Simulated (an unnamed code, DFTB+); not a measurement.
# Redistribution: C3H7N + C4H10S → C3H6S + C4H11N

Gas-phase species: C3H7N (allylamine) `C=CCN`, singlet; C4H10S `CC(C)(C)S`, singlet; C3H6S (allyl mercaptan) `C=CCS`, singlet; C4H11N (tert-butylamine) `CC(C)(C)N`, singlet. The partners trade NH2 for SH; both sit on C, so the bond types are kept.

Shapes, held fixed at every level: PBE0-D4/def2-TZVP. Flexible molecules stand in one conformer, not always the lowest. Programs: unnamed code, DFTB+ 25.1. The zero-point and thermal change to 298 K, harmonic and unscaled (PBE0-D4/def2-TZVP), is -0.7 kJ/mol.

(1) Estimate ΔH(298 K) of this reaction.

Results:

(1) The highest level, CCSD(T)/CBS estimate, gives ΔH(298 K) = -11.7 kJ/mol; the levels span -13.1 to -9.9. The column of differences is taken from that level and isn't an error. No measured value is set beside it here. The CBS estimate extrapolates MP2 from def2-TZVPP and def2-QZVPP and adds CCSD(T) − MP2 in the triple-zeta set, cores frozen.

| level | kind | ΔH(298 K) (kJ/mol) | less CCSD(T)/CBS estimate |
| --- | --- | --- | --- |
| DFTB2 | semi-empirical | -9.9 | +1.8 |
| HF/def2-SVP | Hartree–Fock | -11.8 | -0.1 |
| B3LYP-D4/def2-TZVPP | global hybrid | -12.7 | -1.0 |
| PBE0-D4/def2-TZVPP | global hybrid | -12.5 | -0.8 |
| wB97M-V/def2-TZVPP | range-separated hybrid | -12.7 | -1.0 |
| B2PLYP/def2-TZVPP | double hybrid | -13.1 | -1.4 |
| CCSD/def2-SVP | coupled cluster or CI | -11.4 | +0.3 |
| CCSD/def2-TZVPP | coupled cluster or CI | -12.6 | -0.9 |
| CCSD(T)/CBS estimate | coupled cluster or CI | -11.7 | 0.0 |

Run times, on various AMD EPYC and Intel Xeon processors (where recorded): PBE0-D4/def2-TZVP vibrational analysis in the unnamed code (4 runs, 10 to 16 atoms), 86 s to 5.1 min each on 2 to 4 threads. Some hosts were shared, and the unnamed code was a development build.
